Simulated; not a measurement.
in.yaml

```yaml
crystal:
  periodic: [false, false, false]
  atoms:
    - {symbol: B, position_ang: [-3.014978, 0.000000, 0.000000]}
    - {symbol: H, position_ang: [-3.611711, 1.033571, 0.000000]}
    - {symbol: H, position_ang: [-3.611711, -1.033571, 0.000000]}
    - {symbol: H, position_ang: [-1.821512, 0.000000, 0.000000]}
    - {symbol: Br, position_ang: [0.522022, 0.000000, 0.000000]}
basis:
  gaussian: {orbitals: cc-pVDZ}
magnetization: {spin_polarized: true, initial_magnetization: 1}
hamiltonian: {xc: {name: PBE}}
correlation: {method: rpa, electrons: outside_noble_gas}
```

```sh
$ dft run in.yaml --threads 1 --pin off --events-out ev --progress --plain --max-ram 2393MiB
```

Output:

```
574 factors; integrals over basis functions are off by at most 1.2e-3 eV
mean field evaluation 1: about -70754.3869 eV, gradient 1.2e1 eV
mean field evaluation 2: about -70754.3849 eV, gradient 1.2e1 eV
mean field evaluation 4: about -70755.9030 eV, gradient 5.4e0 eV
mean field evaluation 8: about -70756.1031 eV, gradient 1.7e-1 eV
mean field evaluation 16: about -70756.1033 eV, gradient 9.5e-6 eV
mean field evaluation 32: about -70755.6861 eV, gradient 5.2e-7 eV
mean field evaluation 64: about -70756.0940 eV, gradient 9.6e-1 eV
mean field evaluation 96: about -70755.7892 eV, gradient 1.4e0 eV
mean field -70756.10325057 eV, -2600.2388342490 hartree, gradient 9.5e-6 eV, S^2 0.751148; 12 other end points of the search recorded, 0 dependent functions left out
15 core orbitals not correlated: weight in the atoms' cores, before any rotation towards them, 1.000 or more for the frozen orbitals, at most 0.000 for the correlated occupied ones
reference -70715.03538804 eV, -2598.7296181380 hartree; 7, 6 occupied and 34, 35 virtual orbitals, 574 factors
Total energy: -70725.31631957 eV, -2599.1074354030 hartree
```

Ran on 1 thread of Intel Xeon 6975P-C, shared host: 4.3 s wall, 0.14 GiB peak host memory.
